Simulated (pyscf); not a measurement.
## Routes from `[OH2]` + `[GeH2]` [singlet] + `[FH]`

Both steps listed break two bonds and form three. Each was searched with GFN2-xTB (tblite) first. Structures and frequencies: ωB97X-D3(BJ)/def2-SVP in PySCF. Correlated levels are frozen-core, on RHF or UHF. ΔMP2 is the change of the MP2 total energy from the triple- to the quadruple-zeta basis. Energies: CCSD(T)/def2-TZVPP + ΔMP2(QZVPP), kJ/mol, from the separated reactants, singlet surface; ΔG‡ with ideal gas, 1 atm, RRHO with modes under 100 cm⁻¹ raised to 100, one conformer, R ln 2 for chiral ones without a mode under 150 cm⁻¹.

```
products                 type    ΔE‡      ΔE  ΔG‡ 298 K  ΔG‡ 900 K  ν‡ (cm⁻¹)
------------  ---------------  -----  ------  ---------  ---------  ---------
HO–GeH₃ + HF  multi-bond step  -53.3  -187.9       28.9      196.0      1326i
F–GeH₃ + H₂O  multi-bond step  -49.8  -220.6       36.1      204.5       766i
```

Row 1: On the reactant side the descent ends in an adduct with a Ge–O contact, 119.9 kJ/mol under the separated species and 41.1 kJ/mol under the saddle at ωB97X-D3(BJ)/def2-TZVP. On the product side the descent ends in a bound adduct, 41.6 kJ/mol under the separated species and 164.4 kJ/mol under the saddle at ωB97X-D3(BJ)/def2-TZVP. Row 2: On the reactant side the descent ends in an adduct with a F–Ge contact, 101.3 kJ/mol under the separated species and 26.7 kJ/mol under the saddle at ωB97X-D3(BJ)/def2-TZVP. On the product side the descent ends in a complex, 21.7 kJ/mol under the separated species and 185.2 kJ/mol under the saddle at ωB97X-D3(BJ)/def2-TZVP. 

Plain bond fissions and candidates not yet searched are not listed, and one of them may be faster. Each barrier is that of the saddle found; lower ones may exist. The CCSD(T) − MP2 part came from the unnamed code, without density fitting, on the same reference. The frozen core leaves the outer d or s,p core shells of the metals and heavy elements correlated in the MP2 and CC values, and def2-TZVPP describes them poorly, which can shift differences by a few kcal/mol. Elements up to Kr have no core potential and no relativistic terms here.
